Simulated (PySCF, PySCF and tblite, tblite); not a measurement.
**C3H7NO2: a path driven as rotation about a bond, and NMR exchange**

Aim: the barrier and rate of rotation about a bond in C3H7NO2 (`CON(C)C=O`), and what it does to NMR lines.

Programs: PySCF 2.14.0 with density-fitted response routines of our own, and tblite 0.8.0. All values are computed, except where a source is named. Atoms count from 0 throughout.

### Step 1. The starting structure

13 atoms, charge 0, multiplicity 1; geometry from: force field or distance geometry start.

Bonds of the start (Å): C0–H6 1.10, C0–H7 1.10, C0–H8 1.09, C0–O1 1.43, C3–H10 1.09, C3–H11 1.09, C3–H9 1.11, C4–H12 1.10, C4–O5 1.22, N2–C3 1.46, N2–C4 1.39, O1–N2 1.41.

### Step 2. GFN2-xTB relaxation, start minimum

What the job is given:

```
{"job": {"xc": "GFN2-xTB", "basis": "xTB", "kind": "relax"}, "charge": 0, "multiplicity": 1}
C      1.611600    -0.707700    -0.768300
O      0.512300    -0.919900     0.121400
N     -0.232500     0.272000     0.214800
C     -1.544900     0.119900    -0.406900
C     -0.169400     0.837200     1.481200
O     -1.007700     1.576800     1.980900
H      1.230200    -0.456300    -1.770200
H      2.256200     0.101100    -0.392500
H      2.192600    -1.629800    -0.827900
H     -2.127600    -0.618900     0.179800
H     -2.076700     1.067600    -0.396200
H     -1.424800    -0.240800    -1.424900
H      0.776300     0.599300     1.990900
```

On the command line:

```sh
$ OMP_NUM_THREADS=1 python ens_run.py task.json out
```

The driver reads the study from task.json and runs its stages one after another.

Log:

```text
step      E/eV     max force
  0    -571.17502    1.842
  1    -571.21219    2.073
  2    -571.24733    0.626
  3    -571.26172    0.409
  4    -571.28344    0.480
  5    -571.29909    0.430
  6    -571.31440    0.296
  7    -571.32148    0.217
  8    -571.32738    0.199
  9    -571.33278    0.180
 10    -571.33736    0.195
 11    -571.34079    0.160
 12    -571.34352    0.135
 13    -571.34638    0.215
 14    -571.34951    0.228
 15    -571.35236    0.157
 16    -571.35497    0.120
 17    -571.35775    0.146
 18    -571.36074    0.180
 19    -571.36389    0.185
 20    -571.36684    0.135
 21    -571.36921    0.128
 22    -571.37090    0.092
 23    -571.37197    0.072
 24    -571.37276    0.082
 25    -571.37348    0.074
 26    -571.37410    0.063
 27    -571.37465    0.064
 28    -571.37521    0.064
 29    -571.37587    0.066
 30    -571.37663    0.077
 31    -571.37735    0.073
 32    -571.37787    0.070
 33    -571.37825    0.075
 34    -571.37851    0.038
 35    -571.37867    0.031
 36    -571.37874    0.028
 37    -571.37883    0.033
 38    -571.37896    0.032
 39    -571.37918    0.048
 40    -571.37948    0.050
 41    -571.37985    0.055
 42    -571.38035    0.068
 43    -571.38114    0.092
 44    -571.38234    0.120
 45    -571.38376    0.137
 46    -571.38508    0.100
 47    -571.38591    0.108
 48    -571.38647    0.149
 49    -571.38746    0.123
 50    -571.38860    0.091
 51    -571.38911    0.056
 52    -571.38948    0.053
 53    -571.38977    0.044
 54    -571.39006    0.038
 55    -571.39039    0.030
 56    -571.39063    0.031
 57    -571.39077    0.030
 58    -571.39086    0.023
 59    -571.39091    0.021
 60    -571.39097    0.019
 61    -571.39100    0.021
 62    -571.39105    0.017
 63    -571.39110    0.018
 64    -571.39116    0.021
 65    -571.39122    0.024
 66    -571.39127    0.019
 67    -571.39130    0.018
 68    -571.39133    0.018
 69    -571.39136    0.016
 70    -571.39139    0.015
 71    -571.39142    0.015
 72    -571.39144    0.012
 73    -571.39146    0.016
 74    -571.39149    0.023
 75    -571.39154    0.029
 76    -571.39160    0.024
 77    -571.39165    0.019
 78    -571.39169    0.017
 79    -571.39173    0.016
 80    -571.39175    0.013
 81    -571.39178    0.011
 82    -571.39180    0.011
 83    -571.39182    0.015
 84    -571.39186    0.019
 85    -571.39192    0.020
 86    -571.39199    0.016
 87    -571.39204    0.011
 88    -571.39205    0.010
 89    -571.39206    0.007
 90    -571.39207    0.005
 91    -571.39207    0.004
 92    -571.39207    0.004
 93    -571.39208    0.005
 94    -571.39208    0.005
 95    -571.39208    0.005
 96    -571.39209    0.008
 97    -571.39211    0.012
 98    -571.39213    0.012
 99    -571.39216    0.012
100    -571.39219    0.012
101    -571.39222    0.010
102    -571.39224    0.011
103    -571.39225    0.007
104    -571.39226    0.005
105    -571.39226    0.002
```

The energy fell by 0.217 eV, and the atoms moved 0.30 Å (root mean square).

### Step 3. Relaxed scan, rotation

What the job is given:

```
{"job": {"xc": "GFN2-xTB", "basis": "xTB", "coordinate": [["t", [5, 4, 2, 1], 0.25], ["t", [5, 4, 2, 3], 0.25], ["t", [12, 4, 2, 1], 0.25], ["t", [12, 4, 2, 3], 0.25]], "kind": "drive"}, "charge": 0, "multiplicity": 1}
C      1.537365    -0.720586    -0.738568
O      0.540231    -1.017872     0.226022
N     -0.346915     0.034331     0.435795
C     -1.531499     0.065684    -0.383609
C     -0.110633     0.901181     1.435783
O     -0.830488     1.823578     1.727175
H      1.101309    -0.550627    -1.726852
H      2.127352     0.151546    -0.443578
H      2.171722    -1.603241    -0.766965
H     -2.067065    -0.881157    -0.303142
H     -2.151022     0.877190    -0.007884
H     -1.278432     0.252407    -1.429362
H      0.833685     0.668051     1.957456
```

Log:

```text
point  coordinate     E/eV
  0     13.800     -571.33704
  1     27.900     -571.17812
  2     42.600     -570.94807
  3     57.800     -570.69669
  4     73.400     -570.48906
  5     89.200     -570.36580
  6    105.400     -570.37411
  7    121.500     -570.51208
  8    136.700     -570.82769
  9    151.500     -571.03505
 10    165.900     -571.18896
 11    180.000     -571.25818
```

The highest point is number 5, 22.4 kcal/mol above the first.

### Step 4. Nudged elastic band, leg 1

Changed since step 3:

```diff
@@ -1,2 +1,2 @@
-{"job": {"xc": "GFN2-xTB", "basis": "xTB", "coordinate": [["t", [5, 4, 2, 1], 0.25], ["t", [5, 4, 2, 3], 0.25], ["t", [12, 4, 2, 1], 0.25], ["t", [12, 4, 2, 3], 0.25]], "kind": "drive"}, "charge": 0, "multiplicity": 1}
+{"job": {"xc": "GFN2-xTB", "basis": "xTB", "kind": "neb"}, "charge": 0, "multiplicity": 1}
 C      1.537365    -0.720586    -0.738568
```

Log:

```text
image   E - E0 / eV
  0       0.0000
  1       0.3392
  2       1.0384
  3       0.8050
  4       0.2701
  5       0.1311
  6       0.1133
```

The highest point is number 2, 23.9 kcal/mol above the first.

### Step 5. Saddle search, leg 1

What the job is given:

```
{"job": {"xc": "GFN2-xTB", "basis": "xTB", "kind": "saddle"}, "charge": 0, "multiplicity": 1}
C      1.391857    -0.808226    -0.572233
O      0.449462    -1.124314     0.438902
N     -0.593906    -0.214933     0.707214
C     -1.412977     0.104132    -0.444378
C     -0.089017     0.959728     1.348650
O     -0.335396     1.243496     2.473638
H      0.924117    -0.704726    -1.555633
H      1.979086     0.085054    -0.343014
H      2.052434    -1.672822    -0.580752
H     -1.677823    -0.829852    -0.936331
H     -2.319960     0.579133    -0.075884
H     -0.924251     0.778001    -1.163575
H      0.556375     1.605329     0.703397
```

Log:

```text
step      E/eV     max force
  0    -570.35381   0.0517
  1    -570.35257   0.1109
  2    -570.35247   0.0317
  3    -570.35280   0.0430
  4    -570.35311   0.0765
  5    -570.35341   0.0077
  6    -570.35354   0.0303
  7    -570.35355   0.0064
  8    -570.35357   0.0175
  9    -570.35358   0.0017
lowest wavenumbers (cm-1): -248.1 74.3 188.4 226.6 228.4 275.3
```

Point group C1; 1 imaginary mode, 248i cm⁻¹, carried by H12, O5, C4. Steps downhill from it reached both ends.

### Step 6. Saddle search, other pyramid

What the job is given:

```
{"job": {"xc": "GFN2-xTB", "basis": "xTB", "kind": "saddle"}, "charge": 0, "multiplicity": 1}
C     -2.799530    -0.104756     1.719270
O     -1.995274    -0.160867     0.552034
N     -0.596414    -0.223913     0.704701
C     -0.137623    -1.404436     1.410363
C     -0.079176     0.968037     1.303032
O     -0.268774     1.267879     2.434658
H     -2.596704    -0.933733     2.403020
H     -2.704445     0.847648     2.248831
H     -3.814010    -0.198978     1.337769
H     -0.663222    -2.264415     1.000621
H      0.926343    -1.509137     1.207463
H     -0.289885    -1.357322     2.498607
H      0.507029     1.618920     0.607442
```

Log:

```text
step      E/eV     max force
  0    -570.42184   0.7588
  1    -570.45115   0.1798
  2    -570.45446   0.2464
  3    -570.45702   0.1074
  4    -570.45821   0.0859
  5    -570.45927   0.0986
  6    -570.46029   0.0302
  7    -570.46037   0.0099
  8    -570.46039   0.0024
lowest wavenumbers (cm-1): -256.8 130.5 181.0 201.4 249.9 260.4
```

Point group C1; 1 imaginary mode, 257i cm⁻¹, carried by H12, C4, O5. Steps downhill from it reached both ends.

### Step 7. Shieldings, start: PBE0/pcSseg-1

What the job is given:

```
{"job": {"kind": "nmr", "xc": "PBE0", "basis": "pcSseg-1", "pop": false}, "charge": 0, "multiplicity": 1}
C      1.537365    -0.720586    -0.738568
O      0.540231    -1.017872     0.226022
N     -0.346915     0.034331     0.435795
C     -1.531499     0.065684    -0.383609
C     -0.110633     0.901181     1.435783
O     -0.830488     1.823578     1.727175
H      1.101309    -0.550627    -1.726852
H      2.127352     0.151546    -0.443578
H      2.171722    -1.603241    -0.766965
H     -2.067065    -0.881157    -0.303142
H     -2.151022     0.877190    -0.007884
H     -1.278432     0.252407    -1.429362
H      0.833685     0.668051     1.957456
```

Log:

```text
coarse grid: 10832 points
cycle   1  E = -323.0511025410  dE =  9.353e-01  |g| = 9.303e-01  |ddm| = 3.062e+00
cycle   2  E = -322.3695064689  dE =  6.816e-01  |g| = 2.074e+00  |ddm| = 2.407e+00
cycle   3  E = -323.2114090505  dE = -8.419e-01  |g| = 1.796e-01  |ddm| = 1.901e+00
cycle   4  E = -323.2155333887  dE = -4.124e-03  |g| = 1.210e-01  |ddm| = 2.124e-01
cycle   5  E = -323.2180183652  dE = -2.485e-03  |g| = 2.403e-02  |ddm| = 8.316e-02
cycle   6  E = -323.2181297915  dE = -1.114e-04  |g| = 6.089e-03  |ddm| = 1.904e-02
cycle   7  E = -323.2181370900  dE = -7.299e-06  |g| = 1.627e-03  |ddm| = 5.352e-03
final grid: 104640 points
cycle   8  E = -323.2723959433  dE = -3.268e-06  |g| = 1.499e-02  |ddm| = 1.998e-02
cycle   9  E = -323.2722870222  dE =  1.089e-04  |g| = 2.850e-02  |ddm| = 2.679e-02
cycle  10  E = -323.2724366353  dE = -1.496e-04  |g| = 3.121e-03  |ddm| = 1.909e-02
cycle  11  E = -323.2724385255  dE = -1.890e-06  |g| = 4.134e-04  |ddm| = 2.055e-03
cycle  12  E = -323.2724385537  dE = -2.828e-08  |g| = 1.318e-04  |ddm| = 3.639e-04
cycle  13  E = -323.2724385572  dE = -3.412e-09  |g| = 3.333e-05  |ddm| = 1.125e-04
cycle  14  E = -323.2724385574  dE = -2.083e-10  |g| = 1.111e-05  |ddm| = 3.433e-05
converged SCF energy = -323.2724385574

GIAO shielding tensors (ppm)
atom      isotropic    diamagn.    paramagn.     s11        s22        s33       span
  0 C      123.291     246.112    -122.821     83.475    104.131    182.269     98.793
  1 O      206.815     392.300    -185.485     93.918    163.620    362.908    268.989
  2 N       53.236     327.889    -274.653    -18.893     72.547    106.052    124.945
  3 C      159.413     245.424     -86.011    134.740    158.221    185.276     50.536
  4 C       25.726     247.171    -221.445    -57.980     52.922     82.235    140.215
  5 O      -67.060     398.905    -465.965   -386.544   -149.536    334.898    721.442
  6 H       27.690      30.349      -2.660     23.713     26.338     33.018      9.305
  7 H       28.291      30.233      -1.941     24.591     26.693     33.590      8.999
  8 H       27.811      28.934      -1.123     24.555     25.088     33.790      9.235
  9 H       29.155      28.917       0.238     24.389     27.224     35.852     11.463
 10 H       27.322      29.616      -2.294     22.523     27.162     32.282      9.759
 11 H       28.836      30.094      -1.257     23.668     28.091     34.749     11.081
 12 H       23.342      28.820      -5.477     20.360     24.238     25.429      5.069
```

Wall time 11 s (1 thread of Intel Xeon Platinum 8488C, shared host); peak memory 0.66 GiB.

In short: HOMO -7.23 eV, LUMO 0.69 eV; dipole 3.87 D.

(Continued in part 2 of 2.)
